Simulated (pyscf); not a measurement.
PySCF, gas phase, ωB97X-D3(BJ)/def2-SVP geometries. MP2 and CC: frozen core, UHF for open shells. ΔMP2 is the change of the MP2 total energy from the triple- to the quadruple-zeta basis.

Task: For the elementary gas-phase step H₃C–S–CH₃ → CH₄ + H₂C=S (singlet surface; C–S, C–H broken, C–H formed), what barrier and reaction energy does CCSD(T)/def2-TZVPP + ΔMP2(QZVPP) give, measured from the reactant's lowest minimum found?

Result: ΔE‡ = 351.2 kJ/mol, ΔE = +92.9 kJ/mol. Zero-point energy shifts the barrier by -13.1 kJ/mol. It is an elimination, with an imaginary mode of 1033i cm⁻¹. On the reactant side the descent stops before the methyl groups have fully relaxed (dimethyl sulfide has only one distinct conformer), 8.3 kJ/mol over the minimum and 398.4 kJ/mol under the saddle at ωB97X-D3(BJ). At ωB97X-D3(BJ) the barrier from the zero used here is 406.7 kJ/mol. The same reactants have a lower exit, to CH₃• + H₃C–S• (no saddle counted: cutting one bond costs +328.8 kJ/mol at ωB97M-D3(BJ), against +387.5 kJ/mol here). One saddle was located; it need not be the lowest between these sides. The saddle's closed-shell reference is unstable to symmetry breaking, and its geometry was found spin-restricted; treat the barrier with care. The CCSD(T) − MP2 part came from the unnamed code, without density fitting, on the same reference. The largest closed-shell T1 diagnostic is 0.030, which may signal static correlation.
